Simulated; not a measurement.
Geometry (Å), basis def2-TZVP:
```xyz
7

C     -0.58904     0.07489    -0.01776
N      0.83429    -0.08652    -0.33336
H     -1.12946    -0.59684    -0.62121
H     -0.85695     1.12718    -0.30209
H     -0.86693    -0.06071     1.00361
H      1.13129    -1.02710    -0.04095
H      1.43061     0.55139     0.21119
```

Output of a run of the program:

```
WARN dft: RAYON_NUM_THREADS=1 ignored (pool sized by the plan → 1); use --threads N
Functional definition: B3LYP
integrals: 0.02 GiB planned
555 factors; their error is unknown
mean field: 0.25 GiB planned
mean field evaluation 1: about -2605.6522 eV, gradient 1.7e1 eV
mean field evaluation 2: about -2604.9707 eV, gradient 2.1e1 eV
mean field evaluation 4: about -2606.9984 eV, gradient 1.1e0 eV
mean field evaluation 8: about -2606.9914 eV, gradient 2.7e-2 eV
mean field evaluation 16: about -2606.9914 eV, gradient 2.9e-5 eV
mean field -2606.99139463 eV, -95.8051666704 hartree, gradient 2.9e-5 eV, S^2 0.750622; 2 other end points of the search recorded, 0 dependent functions left out
the calculation of the forces begins
reference -2606.99161215 eV, -95.8051746643 hartree; 10, 9 occupied and 82, 83 virtual orbitals, 555 factors
relax step   1: F+E_penalty+E_count = -2607.10983125 eV  Δ(F+E_penalty+E_count) = +0.000e0 eV  max|allowed force component| = 2.026e0 eV/Å  Δτ_max = 0.0000 Å  (41 SCF iters, accepted)
these checks for a lower state are left out or cut short: starts, cluster_reference, orbital_swaps, neighbouring_geometries, increment
integrals: 0.02 GiB planned
555 factors; their error is unknown
mean field: 0.25 GiB planned
mean field -2607.09062893 eV, -95.8088134638 hartree, gradient 8.3e-6 eV, S^2 0.750643; 0 other end points of the search recorded, 0 dependent functions left out
the calculation of the forces begins
reference -2607.09084792 eV, -95.8088215113 hartree; 10, 9 occupied and 82, 83 virtual orbitals, 555 factors
relax step   2: F+E_penalty+E_count = -2607.20911076 eV  Δ(F+E_penalty+E_count) = -9.928e-2 eV  max|allowed force component| = 7.482e-1 eV/Å  Δτ_max = 0.0457 Å  (33 SCF iters, accepted)
these checks for a lower state are left out or cut short: starts, cluster_reference, orbital_swaps, neighbouring_geometries, increment
integrals: 0.02 GiB planned
555 factors; their error is unknown
mean field: 0.25 GiB planned
mean field evaluation 32: about -2607.1059 eV, gradient 3.6e-4 eV
mean field -2607.10589632 eV, -95.8093745298 hartree, gradient 7.0e-6 eV, S^2 0.750660; 0 other end points of the search recorded, 0 dependent functions left out
the calculation of the forces begins
reference -2607.10611704 eV, -95.8093826410 hartree; 10, 9 occupied and 82, 83 virtual orbitals, 555 factors
relax step   3: F+E_penalty+E_count = -2607.22452950 eV  Δ(F+E_penalty+E_count) = -1.542e-2 eV  max|allowed force component| = 1.504e-1 eV/Å  Δτ_max = 0.0621 Å  (33 SCF iters, accepted)
these checks for a lower state are left out or cut short: starts, cluster_reference, orbital_swaps, neighbouring_geometries, increment
integrals: 0.02 GiB planned
555 factors; their error is unknown
mean field: 0.25 GiB planned
mean field -2607.10878020 eV, -95.8094805106 hartree, gradient 2.3e-5 eV, S^2 0.750663; 0 other end points of the search recorded, 0 dependent functions left out
the calculation of the forces begins
reference -2607.10900123 eV, -95.8094886332 hartree; 10, 9 occupied and 82, 83 virtual orbitals, 555 factors
relax step   4: F+E_penalty+E_count = -2607.22739350 eV  Δ(F+E_penalty+E_count) = -2.864e-3 eV  max|allowed force component| = 4.395e-2 eV/Å  Δτ_max = 0.0210 Å  (34 SCF iters, accepted)
these checks for a lower state are left out or cut short: starts, cluster_reference, orbital_swaps, neighbouring_geometries, increment
integrals: 0.02 GiB planned
555 factors; their error is unknown
mean field: 0.25 GiB planned
mean field -2607.10884378 eV, -95.8094828471 hartree, gradient 1.8e-5 eV, S^2 0.750662; 0 other end points of the search recorded, 0 dependent functions left out
the calculation of the forces begins
reference -2607.10906476 eV, -95.8094909680 hartree; 10, 9 occupied and 82, 83 virtual orbitals, 555 factors
relax step   5: F+E_penalty+E_count = -2607.22745853 eV  Δ(F+E_penalty+E_count) = -6.503e-5 eV  max|allowed force component| = 7.636e-3 eV/Å  Δτ_max = 0.0041 Å  (35 SCF iters, accepted)
these checks for a lower state are left out or cut short: starts, cluster_reference, orbital_swaps, neighbouring_geometries, increment
integrals: 0.02 GiB planned
555 factors; their error is unknown
mean field: 0.25 GiB planned
mean field -2607.10886077 eV, -95.8094834714 hartree, gradient 1.7e-5 eV, S^2 0.750662; 0 other end points of the search recorded, 0 dependent functions left out
the calculation of the forces begins
reference -2607.10908182 eV, -95.8094915950 hartree; 10, 9 occupied and 82, 83 virtual orbitals, 555 factors
relax step   6: F+E_penalty+E_count = -2607.22746420 eV  Δ(F+E_penalty+E_count) = -5.675e-6 eV  max|allowed force component| = 2.348e-3 eV/Å  Δτ_max = 0.0020 Å  (36 SCF iters, accepted)
these checks for a lower state are left out or cut short: starts, cluster_reference, orbital_swaps, neighbouring_geometries, increment
integrals: 0.02 GiB planned
555 factors; their error is unknown
mean field: 0.25 GiB planned
mean field -2607.10885908 eV, -95.8094834095 hartree, gradient 1.7e-5 eV, S^2 0.750662; 0 other end points of the search recorded, 0 dependent functions left out
the calculation of the forces begins
reference -2607.10908013 eV, -95.8094915327 hartree; 10, 9 occupied and 82, 83 virtual orbitals, 555 factors
relax step   7: F+E_penalty+E_count = -2607.22746470 eV  Δ(F+E_penalty+E_count) = -4.923e-7 eV  max|allowed force component| = 1.511e-3 eV/Å  Δτ_max = 0.0006 Å  (34 SCF iters, accepted)
integrals: 0.02 GiB planned
555 factors; their error is unknown
mean field: 0.25 GiB planned
mean field evaluation 64: about -2607.1207 eV, gradient 2.7e-1 eV
mean field -2607.10885908 eV, -95.8094834095 hartree, gradient 1.7e-5 eV, S^2 0.750662; 3 other end points of the search recorded, 0 dependent functions left out
the calculation of the forces begins
reference -2607.10908013 eV, -95.8094915327 hartree; 10, 9 occupied and 82, 83 virtual orbitals, 555 factors
Total energy: -2607.22768574 eV, -95.8138502085 hartree
Atom 0 at    -0.567834     0.100237    -0.049594 Å, force    -0.000251     0.000863    -0.000374 eV/Å
Atom 1 at     0.860224    -0.084797    -0.370963 Å, force    -0.000095    -0.001511     0.000145 eV/Å
Atom 2 at    -1.168252    -0.613538    -0.632974 Å, force     0.000199    -0.000105    -0.000052 eV/Å
Atom 3 at    -0.871036     1.124398    -0.313069 Å, force    -0.000536     0.000134     0.000233 eV/Å
Atom 4 at    -0.795154    -0.059189     1.027842 Å, force     0.000325    -0.000117    -0.000086 eV/Å
Atom 5 at     1.112273    -1.033777    -0.028074 Å, force     0.000154     0.000499    -0.000093 eV/Å
Atom 6 at     1.383590     0.548965     0.266268 Å, force     0.000204     0.000236     0.000228 eV/Å
Dipole moment:    -0.403954     0.097367    -0.150260 e Å
```

Question: Write an input that produces this run.

Answer: The 10 + 9 occupied orbitals make this the doublet anion of methylamine. Methylamine does not bind an extra electron; here it is held only by the basis, which has no diffuse functions, so the energy, geometry and dipole are not those of a stable anion. One input among several that fit: 
Input:
```yaml
crystal:
  periodic: [false, false, false]
  atoms:
    - {symbol: C, position_ang: [-0.58903607, 0.07489403, -0.01775927]}
    - {symbol: N, position_ang: [0.83428758, -0.08652195, -0.33336056]}
    - {symbol: H, position_ang: [-1.12946038, -0.59683740, -0.62120605]}
    - {symbol: H, position_ang: [-0.85695384, 1.12718029, -0.30208764]}
    - {symbol: H, position_ang: [-0.86692524, -0.06070927, 1.00361355]}
    - {symbol: H, position_ang: [1.13129093, -1.02709632, -0.04095254]}
    - {symbol: H, position_ang: [1.43060751, 0.55138973, 0.21118827]}
basis:
  gaussian:
    orbitals: def2-TZVP
hamiltonian:
  xc: b3lyp
  dispersion: d3bj
total_charge: -1
magnetization: {spin_polarized: true, initial_magnetization: 1}
relax: {f_tol: 0.002, max_steps: 150}
```
